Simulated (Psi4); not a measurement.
# C2H2 (acetylene) at HF/aug-cc-pVDZ (Cholesky decomposition, cholesky tolerance 0.001, sweep point 6)

Aim: the vertical singlet–triplet gap of C2H2 (acetylene) at HF/aug-cc-pVDZ (Cholesky decomposition, cholesky tolerance 0.001, sweep point 6), from 2 runs. Input form: a Python script.

The results are computed with Psi4 1.11.

2 further runs of the same task are left out: 2 set aside as unsound or not needed. Runs told in other sessions of the task aren't counted.

## (1) The system as given

The species is C2H2 (4 atoms), meant as a singlet with charge 0. As SMILES, `C#C`. The shape is that of a PBE0-D4/def2-TZVP optimisation.

Bond lengths: C1–C2 1.197 Å, C1–H3 1.065 Å, C2–H4 1.065 Å. Angles: C1–C2–H4 180.0°, C2–C1–H3 180.0°.

## (2) A single-point energy at HF/aug-cc-pVDZ (Cholesky decomposition, cholesky tolerance 0.001, sweep point 6)

run.py

```python
import psi4

psi4.set_memory('1600 MB')
psi4.set_num_threads(1)
psi4.set_output_file('c2h2.out', False)

molecule = psi4.geometry("""
0 1
C      0.155500    -0.542100     0.200400
C     -0.155500     0.542100    -0.200400
H      0.432200    -1.506500     0.556900
H     -0.432200     1.506500    -0.556900
symmetry c1
""")

psi4.set_options(dict(basis='aug-cc-pVDZ', puream=True, scf_type='cd', cholesky_tolerance=0.001))

E = psi4.energy('hf', molecule=molecule)
print(f'hf energy: {E:.10f} Eh')
```

Launch:

```
$ python run.py
```

c2h2.out:

```text
Psi4 1.11 release

   => Loading Basis Set <=

    Name: AUG-CC-PVDZ
    Role: ORBITAL
    Keyword: BASIS

         ---------------------------------------------------------
                                   SCF
                              RHF Reference
                        1 Threads,   1525 MiB Core
         ---------------------------------------------------------

  ==> Geometry <==

    Molecular point group: c1
    Full point group: S2

    Geometry (in Angstrom), charge = 0, multiplicity = 1:

       Center              X                  Y                   Z               Mass
    ------------   -----------------  -----------------  -----------------  -----------------
         C           -0.000000000000    -0.598508830344    -0.000000000000    12.000000000000
         C            0.000000000000     0.598508830344     0.000000000000    12.000000000000
         H            0.000061830453    -1.663272886763    -0.000018297148     1.007825032230
         H           -0.000061830453     1.663272886763     0.000018297148     1.007825032230

  Running in c1 symmetry.

  Rotational constants: A = 3316188052.41457  B =      1.18939  C =      1.18939 [cm^-1]
  Rotational constants: A = 99416816742359.65625  B =  35656.97404  C =  35656.97403 [MHz]
  Nuclear repulsion =   24.845404811350292

  Charge       = 0
  Multiplicity = 1
  Electrons    = 14
  Nalpha       = 7
  Nbeta        = 7

  ==> Algorithm <==

  SCF Algorithm Type is CD.
  DIIS enabled.
  MOM disabled.
  Fractional occupation disabled.
  Guess Type is SAD.
  Energy threshold   = 1.00e-06
  Density threshold  = 1.00e-06
  Integral threshold = 1.00e-12

  ==> Primary Basis <==

  Basis Set: AUG-CC-PVDZ
    Blend: AUG-CC-PVDZ
    Number of shells: 28
    Number of basis functions: 64
    Number of Cartesian functions: 68
    Spherical Harmonics?: true
    Max angular momentum: 2

  ==> Integral Setup <==

  ==> CDJK: Cholesky-decomposed J/K Matrices <==

    J tasked:                     Yes
    K tasked:                     Yes
    wK tasked:                     No
    Integrals threads:              1
    Memory [MiB]:                1144
    Algorithm:                   Core
    Integral Cache:              NONE
    Schwarz Cutoff:             1E-12
    Cholesky tolerance:      1.00E-03
    No. Cholesky vectors:         165

  Minimum eigenvalue in the overlap matrix is 3.4406070602E-05.
  Reciprocal condition number of the overlap matrix is 5.2324438313E-06.
    Using symmetric orthogonalization.

  ==> Pre-Iterations <==

  SCF Guess: Superposition of Atomic Densities via on-the-fly atomic UHF (no occupation information).

   -------------------------
    Irrep   Nso     Nmo
   -------------------------
     A         64      64
   -------------------------
    Total      64      64
   -------------------------

  ==> Iterations <==

                        Total Energy        Delta E     RMS |[F,P]|

   @RHF iter SAD:   -75.88834483310289   -7.58883e+01   0.00000e+00
   @RHF iter   1:   -76.78244235648215   -8.94098e-01   4.27846e-03 ADIIS/DIIS
   @RHF iter   2:   -76.82364595766809   -4.12036e-02   1.42464e-03 ADIIS/DIIS
   @RHF iter   3:   -76.82842126688114   -4.77531e-03   1.78307e-04 ADIIS/DIIS
   @RHF iter   4:   -76.82856013436988   -1.38867e-04   1.72442e-05 DIIS
   @RHF iter   5:   -76.82856154943690   -1.41507e-06   2.64062e-06 DIIS
   @RHF iter   6:   -76.82856158613180   -3.66949e-08   4.74494e-07 DIIS
  Energy and wave function converged.

  ==> Post-Iterations <==

    Orbital Energies [Eh]
    ---------------------

    Doubly Occupied:

       1A    -11.251857     2A    -11.247999     3A     -1.035614
       4A     -0.766275     5A     -0.680081     6A     -0.412454
       7A     -0.412228

    Virtual:

       8A      0.037128     9A      0.039422    10A      0.108350
      11A      0.108519    12A      0.120078    13A      0.120141
      14A      0.130543    15A      0.138764    16A      0.177997
      17A      0.232648    18A      0.233063    19A      0.260178
      20A      0.333980    21A      0.358195    22A      0.390162
      23A      0.390738    24A      0.428049    25A      0.428126
      26A      0.489483    27A      0.490252    28A      0.533755
      29A      0.542305    30A      0.575005    31A      0.597170
      32A      0.597346    33A      0.676808    34A      0.770864
      35A      0.771050    36A      0.833701    37A      0.851161
      38A      0.851559    39A      0.863712    40A      0.863739
      41A      0.990684    42A      1.188286    43A      1.188382
      44A      1.257292    45A      1.400987    46A      1.560140
      47A      1.560908    48A      1.651046    49A      1.653785
      50A      1.654050    51A      1.679578    52A      1.905960
      53A      1.906779    54A      1.941153    55A      1.941214
      56A      2.162185    57A      2.162281    58A      2.496782
      59A      2.577188    60A      2.636572    61A      2.797908
      62A      2.797908    63A      3.896182    64A      4.062863

    Final Occupation by Irrep:
              A
    DOCC [     7 ]
    NA   [     7 ]
    NB   [     7 ]

  @RHF Final Energy:   -76.82856158613180

   => Energetics <=

    Nuclear Repulsion Energy =             24.8454048113502921
    One-Electron Energy =                -151.7348813766507192
    Two-Electron Energy =                  50.0609149791686292
    Total Energy =                        -76.8285615861317979

Computation Completed

Properties will be evaluated at   0.000000,   0.000000,   0.000000 [a0]

Properties computed using the SCF density matrix

 Multipole Moments:

 ------------------------------------------------------------------------------------
     Multipole            Electronic (a.u.)      Nuclear  (a.u.)        Total (a.u.)
 ------------------------------------------------------------------------------------

 L = 1.  Multiply by 2.5417464519 to convert [e a0] to [Debye]
 Dipole X            :          0.0000000            0.0000000            0.0000000
 Dipole Y            :          0.0002123            0.0000000            0.0002123
 Dipole Z            :          0.0000000            0.0000000            0.0000000
 Magnitude           :                                                    0.0002123

 ------------------------------------------------------------------------------------

	total time  =          0 seconds =       0.00 minutes
```

Standard output:

```text
hf energy: -76.8285615861 Eh
```

Run time: 1.2 s. Hardware: 1 thread of Intel Xeon 6975P-C (Granite Rapids), shared host; peak memory 0.22 GiB.

## (3) The triplet, same level

c2h2.py

```python
import psi4

psi4.set_memory(1600000000)
psi4.set_num_threads(1)
psi4.core.set_output_file('run.log', False)

m = psi4.geometry("""
0 3
C      0.155500    -0.542100     0.200400
C     -0.155500     0.542100    -0.200400
H      0.432200    -1.506500     0.556900
H     -0.432200     1.506500    -0.556900
symmetry c1
""")

psi4.set_options({
    'basis': 'aug-cc-pVDZ',
    'reference': 'uhf',
    'puream': True,
    'scf_type': 'cd',
    'cholesky_tolerance': 0.001,
    'maxiter': 100,
})

result, w = psi4.energy("hf", return_wfn=True)
print(f'hf energy: {result:.10f} Eh')
for k, v in sorted(psi4.core.scalar_variables().items()):
    print(f'{k:45s} {v:18.10f}')
```

Launch:

```
$ python c2h2.py
```

run.log:

```text
[...]
  Running in c1 symmetry.
[...]
  Nuclear repulsion =   24.845404811350292
[...]
  Multiplicity = 3
[...]
  Nalpha       = 8
  Nbeta        = 6
[...]
    Number of basis functions: 64
[...]
   @UHF iter   1:   -76.58513076346892   -6.96786e-01   3.47796e-03 ADIIS/DIIS
[...]
   @UHF iter   8:   -76.62027904240755   -3.59915e-08   7.18158e-07 DIIS
[...]
   @S^2 Observed:                2.020328481E+00
[...]
    Orbital Energies [Eh]
    ---------------------
    Alpha Occupied:
       1A    -11.279980     2A    -11.276294     3A     -1.122628
       4A     -0.805227     5A     -0.700295     6A     -0.528997
       7A     -0.506334     8A     -0.183036
    Alpha Virtual:
       9A      0.035497    10A      0.039543    11A      0.091305
      12A      0.105563    13A      0.114906    14A      0.126973
      15A      0.136807    16A      0.152673    17A      0.171954
      18A      0.193238    19A      0.250067    20A      0.323631
      21A      0.349532    22A      0.382811    23A      0.385060
      24A      0.399536    25A      0.400200    26A      0.474548
[...]
  @UHF Final Energy:   -76.62027904240755
   => Energetics <=
    Nuclear Repulsion Energy =             24.8454048113502921
    One-Electron Energy =                -151.1913154199488645
    Two-Electron Energy =                  49.7256315661910264
    Total Energy =                        -76.6202790424075459
  UHF NO Occupations:
  HONO-2 :    6  A 1.9957675
  HONO-1 :    7  A 1.0000000
  HONO-0 :    8  A 1.0000000
  LUNO+0 :    9  A 0.0042325
  LUNO+1 :   10  A 0.0032758
[...]
 Multipole Moments:
 ------------------------------------------------------------------------------------
     Multipole            Electronic (a.u.)      Nuclear  (a.u.)        Total (a.u.)
 ------------------------------------------------------------------------------------
 L = 1.  Multiply by 2.5417464519 to convert [e a0] to [Debye]
 Dipole X            :         -0.0000000            0.0000000           -0.0000000
 Dipole Y            :          0.0002291            0.0000000            0.0002291
 Dipole Z            :         -0.0000000            0.0000000           -0.0000000
 Magnitude           :                                                    0.0002291
[...]
```

Standard output:

```text
hf energy: -76.6202790424 Eh
CURRENT ENERGY                                    -76.6202790424
CURRENT REFERENCE ENERGY                          -76.6202790424
DD SOLVATION ENERGY                                 0.0000000000
HF KINETIC ENERGY                                  77.0991705932
HF POTENTIAL ENERGY                              -153.7194496356
HF TOTAL ENERGY                                   -76.6202790424
HF VIRIAL RATIO                                     1.9937886290
NUCLEAR REPULSION ENERGY                           24.8454048114
ONE-ELECTRON ENERGY                              -151.1913154199
PCM POLARIZATION ENERGY                             0.0000000000
PE ENERGY                                           0.0000000000
SCF ITERATION ENERGY                              -76.6202790424
SCF ITERATIONS                                      8.0000000000
SCF TOTAL ENERGY                                  -76.6202790424
TWO-ELECTRON ENERGY                                49.7256315662
```

It took 1.3 s on 1 thread of Intel Xeon 6975P-C (Granite Rapids), shared host; peak memory 0.22 GiB.

## (4) Summary of results

Level: HF/aug-cc-pVDZ (Cholesky decomposition, cholesky tolerance 0.001, sweep point 6).

| quantity | value |
| --- | --- |
| singlet: total energy | -76.82856 Eh |
| singlet: dipole moment | 0.00 D |
| singlet: HOMO energy | -11.22 eV |
| singlet: LUMO energy | 1.01 eV |
| singlet: HOMO–LUMO gap | 12.23 eV |
| triplet: total energy | -76.62028 Eh |
| triplet: dipole moment | 0.00 D |
| triplet: HOMO energy (highest over α and β) | -4.98 eV |
| triplet: LUMO energy (lowest over α and β) | -0.60 eV |
| triplet: ⟨S²⟩ | 2.020 |
| vertical energy of the triplet above the singlet | 5.668 eV |

In words: At this shape the triplet lies 5.67 eV (547 kJ/mol) above the singlet.
